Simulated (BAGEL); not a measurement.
# FCI/STO-3G (density fitting with qzvpp-jkfit) run of H2CO (SMILES C=O)

Aim: the energy change on altering one bond length of H2CO at FCI/STO-3G (density fitting with qzvpp-jkfit), from 2 runs. 

The results are computed with BAGEL 1.2.2.

## (1) The molecule

H2CO: 4 atoms, total charge 0, spin state singlet. As SMILES, `C=O`. Geometry: relaxed at PBE0-D4/def2-TZVP.

Bond lengths: C1–O2 1.195 Å, C1–H3 1.109 Å, C1–H4 1.109 Å. Angles: O2–C1–H3 122.0°, O2–C1–H4 122.0°, H3–C1–H4 116.0°.

## (2) A single-point energy at FCI/STO-3G (density fitting with qzvpp-jkfit)

File calc.json:

```json
{ "bagel" : [

{
  "title" : "molecule",
  "basis" : "sto-3g",
  "df_basis" : "qzvpp-jkfit",
  "angstrom" : true,
  "geometry" : [
    { "atom" : "C", "xyz" : [      -0.002800,      -0.002200,      -0.003300 ] },
    { "atom" : "O", "xyz" : [       0.692000,       0.544400,       0.801300 ] },
    { "atom" : "H", "xyz" : [      -0.544800,       0.559700,      -0.790500 ] },
    { "atom" : "H", "xyz" : [      -0.144300,      -1.101900,      -0.007500 ] }
  ]
},

{ "title" : "hf" },

{ "title" : "fci", "nstate" : 1, "ncore" : 2 }

]}
```

Launch:

```
$ BAGEL_NUM_THREADS=1 BAGEL calc.json > calc.out
```

The program printed:

```text
* using 1 threads per process

  ===============================================================
  ===============================================================

  *** Geometry ***

  { "atom" : "C", "xyz" : [     -0.005291,     -0.004157,     -0.006236 ] },
  { "atom" : "O", "xyz" : [      1.307690,      1.028767,      1.514238 ] },
  { "atom" : "H", "xyz" : [     -1.029523,      1.057680,     -1.493829 ] },
  { "atom" : "H", "xyz" : [     -0.272687,     -2.082289,     -0.014173 ] },

  Number of auxiliary basis functions:      188

  Since a DF basis is specified, we compute 2- and 3-index integrals:
    o Being stored without compression. Storage requirement is 0.000 GB

  Number of basis functions:       12
  Number of electrons      :       16

    * METHOD: MOLECULE                             0.02

  *** RHF ***

  === Nuclear Repulsion ===
    31.4580731864

      * DIIS with orbital gradients will be used.

  === RHF iteration (sto-3g) ===
      0       -112.23520588          0.05395980           0.00
      1       -112.30948485          0.03566393           0.00
      2       -112.35169520          0.00383638           0.00
      3       -112.35324453          0.00103215           0.00
      4       -112.35335603          0.00023565           0.00
      5       -112.35336137          0.00002974           0.00
      6       -112.35336145          0.00000190           0.00
      7       -112.35336145          0.00000032           0.00
      8       -112.35336145          0.00000001           0.00
      9       -112.35336145          0.00000000           0.00
    * SCF iteration converged.

    * Permanent dipole moment:
           (    0.344000,     0.270591,     0.398355) a.u.

    * METHOD: HF                                   0.03

  ---------------------------
        FCI calculation
  ---------------------------

  Performs exactly the same way as Knowles & Handy 1984 CPL

  o alpha-beta strings
      length:           420
  o size of the space
      determinant space:  44100
      spin-adapted space: 13860

  o single displacement lists (alpha)
      length:          6300
  o single displacement lists (beta)
      length:          6300

     guess   0:   closed 111111....           open ..........

  === FCI iteration ===

      0  0      -112.35336145     2.46e-03      0.04
      1  0      -112.47646241     1.05e-03      0.04
      2  0      -112.49194331     4.83e-04      0.04
      3  0      -112.49501262     1.76e-04      0.04
      4  0      -112.49538129     6.61e-05      0.04
      5  0      -112.49542663     2.32e-05      0.04
      6  0      -112.49543285     8.87e-06      0.04
      7  0      -112.49543368     3.81e-06      0.04
      8  0      -112.49543384     1.44e-06      0.04
      9  0      -112.49543387     6.06e-07      0.04
     10  0      -112.49543388     2.70e-07      0.04
     11  0      -112.49543388     9.59e-08      0.04
     12  0      -112.49543388     2.91e-08      0.04
     13  0      -112.49543388     9.61e-09      0.04
     14  0      -112.49543388     3.58e-09      0.04
     15  0      -112.49543388     1.39e-09      0.04
     16  0      -112.49543388     5.28e-10      0.04
     17  0      -112.49543388     1.68e-10      0.04
     18  0 *    -112.49543388     5.19e-11      0.04

     * ci vector, state   0, <S^2> = -0.0000
       222222....    -0.9547875488
       2222.22...     0.1957051663

    * METHOD: FCI                                  0.79

  ===============================================================
```

Wall time 1 s (1 thread of Arm Neoverse V2, shared host).

## (3) The distorted shape at the same level

File job.json:

```json
{ "bagel": [

{
  "title": "molecule",
  "basis": "sto-3g",
  "df_basis": "qzvpp-jkfit",
  "angstrom": true,
  "geometry": [
    { "atom": "C", "xyz": [    0.159805,   -0.170776,    0.232868 ] },
    { "atom": "O", "xyz": [    0.854605,    0.375824,    1.037468 ] },
    { "atom": "H", "xyz": [   -0.544800,    0.559700,   -0.790500 ] },
    { "atom": "H", "xyz": [    0.018305,   -1.270476,    0.228668 ] }
  ]
},
{ "title": "hf" },
{ "title": "fci", "nstate": 1, "ncore": 2 }

]}
```

Launch:

```
$ BAGEL_NUM_THREADS=1 BAGEL job.json > job.out
```

The program printed:

```text
* using 1 threads per process

  ===============================================================
  ===============================================================

  *** Geometry ***

  { "atom" : "C", "xyz" : [      0.301988,     -0.322720,      0.440057 ] },
  { "atom" : "O", "xyz" : [      1.614969,      0.710204,      1.960530 ] },
  { "atom" : "H", "xyz" : [     -1.029523,      1.057680,     -1.493829 ] },
  { "atom" : "H", "xyz" : [      0.034591,     -2.400852,      0.432120 ] },

  Number of auxiliary basis functions:      188

  Since a DF basis is specified, we compute 2- and 3-index integrals:
    o Being stored without compression. Storage requirement is 0.000 GB

  Number of basis functions:       12
  Number of electrons      :       16

    * METHOD: MOLECULE                             0.02

  *** RHF ***

  === Nuclear Repulsion ===
    30.4926835774

      * DIIS with orbital gradients will be used.

  === RHF iteration (sto-3g) ===
      0       -112.18285102          0.05439155           0.00
      1       -112.24575299          0.04008096           0.00
      2       -112.29532103          0.00428280           0.00
      3       -112.29713706          0.00146497           0.00
      4       -112.29738431          0.00035577           0.00
      5       -112.29739771          0.00004784           0.00
      6       -112.29739792          0.00000946           0.00
      7       -112.29739793          0.00000107           0.00
      8       -112.29739793          0.00000038           0.00
      9       -112.29739793          0.00000007           0.00
     10       -112.29739793          0.00000003           0.00
     11       -112.29739793          0.00000001           0.00
    * SCF iteration converged.

    * Permanent dipole moment:
           (    0.312292,     0.340089,     0.346386) a.u.

    * METHOD: HF                                   0.04

  ---------------------------
        FCI calculation
  ---------------------------

  Performs exactly the same way as Knowles & Handy 1984 CPL

  o alpha-beta strings
      length:           420
  o size of the space
      determinant space:  44100
      spin-adapted space: 13860

  o single displacement lists (alpha)
      length:          6300
  o single displacement lists (beta)
      length:          6300

     guess   0:   closed 111111....           open ..........

  === FCI iteration ===

      0  0      -112.29739793     2.53e-03      0.04
      1  0      -112.43204483     1.20e-03      0.04
      2  0      -112.45352049     6.33e-04      0.04
      3  0      -112.45941310     2.76e-04      0.04
      4  0      -112.46034040     1.26e-04      0.04
      5  0      -112.46053169     5.00e-05      0.04
      6  0      -112.46056280     2.13e-05      0.04
      7  0      -112.46056835     9.22e-06      0.04
      8  0      -112.46056967     4.67e-06      0.04
      9  0      -112.46056993     2.53e-06      0.04
     10  0      -112.46057000     1.02e-06      0.04
     11  0      -112.46057001     4.41e-07      0.04
     12  0      -112.46057001     1.86e-07      0.04
     13  0      -112.46057001     7.60e-08      0.04
     14  0      -112.46057001     3.25e-08      0.04
     15  0      -112.46057001     1.29e-08      0.04
     16  0      -112.46057001     6.15e-09      0.04
     17  0      -112.46057001     2.71e-09      0.04
     18  0      -112.46057001     1.10e-09      0.04
     19  0      -112.46057001     4.61e-10      0.04
    ** throwing out 1 trial vectors **
     20  0      -112.46057001     2.01e-10      0.05
    ** throwing out 1 trial vectors **
     21  0 *    -112.46057001     8.92e-11      0.04

     * ci vector, state   0, <S^2> = 0.0000
       222222....     0.9417843601
       2222.22...    -0.1854327515
       22222..2..    -0.1100425933

    * METHOD: FCI                                  0.98

  ===============================================================
```

Wall time 1.2 s (1 thread of Arm Neoverse V2, shared host).

## (4) Outcome

At FCI/STO-3G (density fitting with qzvpp-jkfit), 2 core orbitals frozen:

```
                                                         quantity          value
                                        first shape: total energy  -112.49543 Eh
                                    distorted shape: total energy  -112.46057 Eh
energy change with the C1–H3 bond stretched from 1.109 to 1.441 Å       0.949 eV
```

What this shows: With the C1–H3 bond stretched from 1.109 to 1.441 Å the energy rises by 0.95 eV (91.5 kJ/mol). The first shape isn't relaxed at this level, so the change isn't measured from a minimum. The minimal basis adds a large error of its own.
